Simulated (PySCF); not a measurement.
# HO2 (hydroperoxy): levels of theory compared

Wanted: a comparison of 6 runs (UB3LYP/6-31G*, U-wB97M-V/def2-TZVPPD, UBHLYP/def2-TZVPPD, UM06-2X/def2-TZVPPD, USVWN5/def2-TZVPPD, USCS-MP2/def2-TZVPPD) of HO2 (hydroperoxy). The job is set up through a Python script.

The results are computed with PySCF 2.14.0.

2 further runs of the same task are left out: 2 set aside as unsound or not needed.

**1. The system as given**

The species is HO2 (3 atoms), meant as a doublet with charge 0. SMILES: `[O]O`. The coordinates come from a PBE0-D4/def2-TZVP relaxation.

Bond lengths: O1–O2 1.309 Å, O2–H3 0.975 Å. Angles: O1–O2–H3 105.8°.

**2. A single-point energy at UB3LYP/6-31G(d) (spherical functions) (run 1)**

geometry.xyz reads:

```xyz
3
HO2
O     -0.355150     0.941950    -0.088650
O     -0.244540    -0.359400    -0.172440
H      0.599690    -0.582550     0.261090
```

calc.py reads:

```python
from pyscf import gto, dft

mol = gto.M(
    atom='geometry.xyz',
    max_memory=1860,
    basis='6-31g*',
    spin=1,
    verbose=3,
)

mf = dft.UKS(mol)
mf.xc = 'b3lyp'
mf.grids.level = 5
mf.conv_tol = 1e-10
mf.kernel()
if not mf.converged:
    mf = mf.newton().run(mf.mo_coeff, mf.mo_occ)

e_final = mf.e_tot
print('Final energy', e_final)
```

Command:

```sh
$ OMP_NUM_THREADS=1 python calc.py
```

The program printed:

```text
WARN: HOMO -0.285105705191002 >= LUMO -0.285105705191004

converged SCF energy = -150.895300996124  <S^2> = 0.75263129  2S+1 = 2.0026296
Final energy -150.89530099612423
```

Wall time 3.6 s (1 thread of Arm Neoverse V2, shared host); peak memory 0.21 GiB.

**3. The energy at U-wB97M-V/def2-TZVPPD (run 2)**

calc.py reads:

```python
from pyscf import gto, dft

system = gto.M(
    atom='''
O     -0.671136     1.780028    -0.167524
O     -0.462114    -0.679168    -0.325864
H      1.133250    -1.100860     0.493389
''',
    spin=1,
    verbose=3,
    basis='def2-tzvppd',
    unit='bohr',
    max_memory=1860,
    charge=0,
)

mf = dft.UKS(system)
mf.xc = 'wb97m-v'
mf.grids.level = 5
mf.conv_tol = 1e-10
mf.nlcgrids.level = 1
mf.kernel()
if not mf.converged:
    mf = mf.newton().run(mf.mo_coeff, mf.mo_occ)

e_final = mf.e_tot
print('Final energy', e_final)
```

Command:

```sh
$ OMP_NUM_THREADS=1 python calc.py
```

The program printed:

```text
converged SCF energy = -150.933533614567  <S^2> = 0.75361125  2S+1 = 2.003608
Final energy -150.93353361456656
```

It took 44 s on 1 thread of Arm Neoverse V2, shared host; peak memory 0.54 GiB.

**4. A single-point energy at UBHLYP/def2-TZVPPD (run 3)**

job.py reads:

```python
from pyscf import gto, dft

mol = gto.M(
    atom='''
O   -0.355150   0.941950  -0.088650
O   -0.244540  -0.359400  -0.172440
H    0.599690  -0.582550   0.261090
''',
    spin=1,
    basis='def2-tzvppd',
    verbose=3,
    max_memory=1860,
)

mf = dft.UKS(mol)
mf.xc = 'bhandhlyp'
mf.conv_tol = 1e-10
mf.grids.level = 5
mf.kernel()
if not mf.converged:
    mf = mf.newton().run(mf.mo_coeff, mf.mo_occ)

e_tot = mf.e_tot
print(f'total energy: {e_tot:.8f} hartree')
```

Command:

```sh
$ OMP_NUM_THREADS=1 python job.py
```

The program printed:

```text
WARN: HOMO -0.292580483834435 >= LUMO -0.292580483834413

converged SCF energy = -150.89948025481  <S^2> = 0.75733758  2S+1 = 2.0073242
total energy: -150.89948025 hartree
```

Run time: 14 s. Hardware: 1 thread of Arm Neoverse V2, shared host; peak memory 0.48 GiB.

Runs 4 to 5 aren't shown in full; the table further down has their settings and results.

**5. The energy at USCS-MP2/def2-TZVPPD (run 6)**

mol.xyz reads:

```xyz
3

O     -0.355150     0.941950    -0.088650
O     -0.244540    -0.359400    -0.172440
H      0.599690    -0.582550     0.261090
```

calc.py reads:

```python
from pyscf import gto, mp

mol = gto.Mole()
mol.atom = 'mol.xyz'
mol.verbose = 4
mol.basis = 'def2-tzvppd'
mol.max_memory = 1860
mol.spin = 1
mol.charge = 0
mol.build()

mf = mol.UHF()
mf.conv_tol = 1e-10
mf.kernel()
if not mf.converged:
    mf = mf.newton().run(mf.mo_coeff, mf.mo_occ)

pt = mp.MP2(mf, frozen=2).run()
e_final = mf.e_tot + 1.2 * pt.e_corr_os + pt.e_corr_ss / 3
print('Final energy', e_final)
```

Command:

```sh
$ OMP_NUM_THREADS=1 python calc.py
```

The program printed:

```text
PySCF version 2.14.0

[INPUT] num. atoms = 3
[INPUT] num. electrons = 17
[INPUT] charge = 0
[INPUT] spin (= nelec alpha-beta = 2S) = 1
[INPUT] symmetry False subgroup None
[INPUT] Mole.unit = angstrom
[INPUT] Symbol           X                Y                Z      unit          X                Y                Z       unit  Magmom
[INPUT]  1 O     -0.355150000000   0.941950000000  -0.088650000000 AA   -0.671136233139   1.780027523034  -0.167524220943 Bohr   0.0
[INPUT]  2 O     -0.244540000000  -0.359400000000  -0.172440000000 AA   -0.462113626501  -0.679167569169  -0.325864372920 Bohr   0.0
[INPUT]  3 H      0.599690000000  -0.582550000000   0.261090000000 AA    1.133249859640  -1.100859953865   0.493388593863 Bohr   0.0

[... 96 lines left out ...]
converged SCF energy = -150.246018649081  <S^2> = 0.76309668  2S+1 = 2.0130541
[... 1 line left out ...]
******** <class 'pyscf.mp.ump2.UMP2'> ********
nocc = (np.int64(7), np.int64(6)), nmo = (95, 95)
frozen orbitals 2
E(UMP2) = -150.688876430084  E_corr = -0.44285778100284
E(SCS-UMP2) = -150.679670435963  E_corr = -0.433651786881866
E_corr(same-spin) = -0.112820250371009
E_corr(oppo-spin) = -0.33003753063183
Final energy -150.6796704359632
```

Run time: 3.3 s. Hardware: 1 thread of Arm Neoverse V2, shared host; peak memory 0.23 GiB.

**6. Overview of the runs**

```tsv
run	level	nlc grid	integration grid	energy (Eh)	dipole moment (D) of the reference	HOMO energy (eV)	LUMO energy (eV)	wall time
1	UB3LYP/6-31G* (spherical functions)	–	5	-150.895301	2.28	-7.31	-2.93	3.6 s
2	U-wB97M-V/def2-TZVPPD	1	5	-150.933534	2.21	-10.66	-0.75	44 s
3	UBHLYP/def2-TZVPPD	–	5	-150.899480	2.14	-10.11	-1.42	14 s
4	UM06-2X/def2-TZVPPD	–	5	-150.910615	2.22	-9.91	-1.91	33 s
5	USVWN5/def2-TZVPPD	–	5	-149.906524	2.33	-6.24	-5.17	7.8 s
6	USCS-MP2/def2-TZVPPD	–	–	-150.679670	2.00	-13.12	1.87	3.3 s
```

**7. Summary of results**

```
                                                         quantity          value
                                              run 6: total energy  -150.67967 Eh
                      run 6: dipole moment (Hartree–Fock density)         2.00 D
run 6: HOMO energy (Hartree–Fock orbitals) (highest over α and β)      -13.12 eV
 run 6: LUMO energy (Hartree–Fock orbitals) (lowest over α and β)        1.87 eV
               run 6: correlation energy (2 core orbitals frozen)     -433.7 mEh
                         run 6: ⟨S²⟩ of the reference determinant          0.763
```

Over runs 1, 2, 3, 4, 5 the dipole moment (its size) runs from 2.14 D (UBHLYP/def2-TZVPPD) to 2.33 D (USVWN5/def2-TZVPPD). Totals of different functionals can't be ranked against each other. All runs together took 1.8 min, the longest 44 s.
